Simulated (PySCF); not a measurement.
## What different calculations give for NO (SMILES [N]=O, multiplicity 2)

| quantity | value | level | conditions |
|---|---|---|---|
| dipole moment | 0.10 D | M06-2X/def2-TZVPD, PySCF | [1] |
| dipole moment | 0.24 D | PBE/def2-TZVPD, PySCF | [1] |
| dipole moment | 0.21 D | PBE/def2-TZVPD, PySCF | [2] |
| dipole moment | 0.09 D | PBE0/def2-TZVPD, PySCF | [2] |
| dipole moment | 0.13 D | ωB97X/def2-TZVPD, PySCF | [1] |
| dipole moment | 0.09 D | ωB97X/def2-TZVPD, PySCF | [2] |

[1] gas phase, geometry B3LYP-D3(BJ)/def2-TZVPD. [2] gas phase, geometry PBE-D3(BJ)/def2-TZVPD.

Each value carries the errors of the level beside it; levels differ from row to row.
